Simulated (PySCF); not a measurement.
Gas-phase reaction: 6 C₄H₆ (butadiene) → 2 C₆H₆ + 3 C₄H₈ (1-butene)

Method: PySCF energies (xtb for GFN2) plus ideal-gas RRHO corrections (1 bar). Table values come from the NASA 1993 polynomials. S°(298 K) at PBE0/def2-TZVP differs from the NASA 1993 table for C₄H₈ (1-butene) (-15 J/mol/K); whether the harmonic model or the table's entry is off was not settled. † marks an energy on the PBE0/def2-TZVP geometry and frequencies; other levels use their own. MP2 freezes the core. All species are closed-shell singlets. MP2 isn't extrapolated to the basis-set limit; its ΔH°(298 K) is -609.6 kJ in def2-SVP and -586.1 kJ in def2-TZVPP. The harmonic model lacks anharmonicity and excited electronic states, which grow with temperature; levels with a mode under 35 cm⁻¹ are left out. Internal rotation in C₄H₆ (butadiene), C₄H₈ (1-butene) is treated as a harmonic vibration of one conformer, which makes the entropy rough.

ΔH° and ΔS° at 298 K: table -496 kJ, -211 J/K; BLYP/def2-TZVP† -389 kJ, -245 J/K; GFN2-xTB -642 kJ, -246 J/K; MP2/def2-TZVPP† -586 kJ, -245 J/K.

### Question
With the heat capacities included, give log10 K at 800, 1200, 1400, 2000, 2500 K for each.

### Answer
```
T (K)  table  BLYP/def2-TZVP†  GFN2-xTB  MP2/def2-TZVPP†
-----  -----  ---------------  --------  ---------------
800     20.2             12.2      28.4             25.0
1200     8.6              3.5      14.2             12.1
1400     5.2              1.1      10.2              8.4
2000    -0.9             -3.3       3.0              1.8
2500    -4.0             -5.3      -0.4             -1.2
```
Ten kJ in ΔG° is worth 0.65 decades in K at 800 K and 0.21 at 2500 K. Holding ΔH° and ΔS° at their 298 K values would give -0.6 (table), -4.6 (BLYP/def2-TZVP†), 0.6 (GFN2-xTB) at 2500 K.
